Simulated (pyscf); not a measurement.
Insertion: SiH₂ (SMILES [SiH2]) [singlet] + CH₄ (SMILES C) -> H₃C–SiH₃ (SMILES C[SiH3])

Gas phase, singlet surface, charge 0. Bonds broken: C4–H5. Bonds formed: Si1–C4, Si1–H5. Structures and frequencies: ωB97X-D3(BJ)/def2-SVP in PySCF. MP2 and CC: frozen core, UHF for open shells. ΔMP2 is the change of the MP2 total energy from the triple- to the quadruple-zeta basis.

Transition state (Å):

```xyz
8

Si     1.3333    -0.6351     0.1733
H      1.2065     0.7265    -0.4255
H      1.9592    -0.5173     1.5238
C     -0.6723    -0.3660     1.1027
H      0.0069    -1.3670     0.2199
H     -1.4709    -0.1687     0.3749
H     -0.4446     0.5499     1.6600
H     -0.9764    -1.1550     1.8040
```

One imaginary mode, 1346i cm⁻¹; descent along it reached the two sides named, in the forms told below.

```csv
bond,change,reactant side (Å),saddle,product side
C4–H5,breaks,1.114,1.498,2.8
Si1–C4,forms,2.9,2.227,1.881
Si1–H5,forms,2.181,1.516,1.494
```

Electronic energies relative to the separated reactants (kJ/mol):

```csv
level,barrier,reaction energy,reverse barrier
ωB97X-D3(BJ)/def2-TZVP,77.6,-245.8,323.4
PBE/def2-TZVP,44.1,-226.5,270.7
r²SCAN/def2-TZVP,43.8,-247.0,290.8
B3LYP-D3(BJ)/def2-TZVP,75.2,-224.0,299.3
PBE0-D3(BJ)/def2-TZVP,55.2,-240.9,296.1
M06-2X/def2-TZVP,80.5,-225.9,306.4
ωB97M-D3(BJ)/def2-TZVP,85.3,-223.3,308.6
HF/def2-TZVP,165.5,-212.8,378.3
MP2/def2-QZVPP,69.2,-244.8,314.1
CCSD/def2-TZVPP,101.5,-218.4,319.9
CCSD(T)/def2-TZVPP,85.7,-222.0,307.7
CCSD(T)/def2-TZVPP + ΔMP2(QZVPP),82.1,-225.9,308.0
```

With CCSD(T)/def2-TZVPP + ΔMP2(QZVPP) energies and thermal terms (ideal gas, 1 atm, RRHO with modes under 100 cm⁻¹ raised to 100, one conformer, R ln 2 for rigid chiral ones), in kJ/mol:

| T (K) | ΔH‡ | ΔG‡ | ΔH | ΔG |
|---|---|---|---|---|
| 298 | 81.3 | 117.7 | -220.2 | -178.7 |
| 600 | 82.3 | 154.4 | -218.4 | -137.1 |
| 900 | 85.0 | 189.9 | -214.0 | -97.4 |
| 1200 | 88.0 | 224.4 | -208.9 | -59.3 |

On the reactant side the descent ends in a complex, 18.0 kJ/mol under the separated species and 95.6 kJ/mol under the saddle at ωB97X-D3(BJ)/def2-TZVP. One saddle was located; it need not be the lowest between these sides. The CCSD(T) − MP2 part came from the unnamed code, without density fitting, on the same reference.
